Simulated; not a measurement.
Rock-salt MgSe was calculated with r²SCAN (PAW).

Run with plane-wave cutoff 560 eV, 10×10×10 k mesh, Fermi–Dirac smearing 0.01 eV, scalar-relativistic PAW data made under PBE.

Cell (measured lattice):

```cif
data_MgSe
_chemical_formula_sum 'Mg1 Se1'
_space_group_name_H-M_alt 'P 1'
_space_group_IT_number 1
_cell_length_a 3.86080
_cell_length_b 3.86080
_cell_length_c 3.86080
_cell_angle_alpha 60.000
_cell_angle_beta 60.000
_cell_angle_gamma 60.000
loop_
_space_group_symop_operation_xyz
  'x, y, z'
loop_
_atom_site_label
_atom_site_type_symbol
_atom_site_fract_x
_atom_site_fract_y
_atom_site_fract_z
_atom_site_occupancy
Mg1 Mg 0.00000 0.00000 0.00000 1
Se1 Se 0.50000 0.50000 0.50000 1
```

Task: Give the computed band gap, smallest direct gap on the k points sampled and width of the whole s-p valence band.

Result: 
band gap: 2.49 eV (indirect)
smallest direct gap on the k points sampled: 3.49 eV
width of the whole s-p valence band: 13.36 eV

Note: cell and atoms aren't relaxed at this level (pressure 0.4 GPa).

Spin–orbit coupling is not included.

Computed values are for the static lattice.
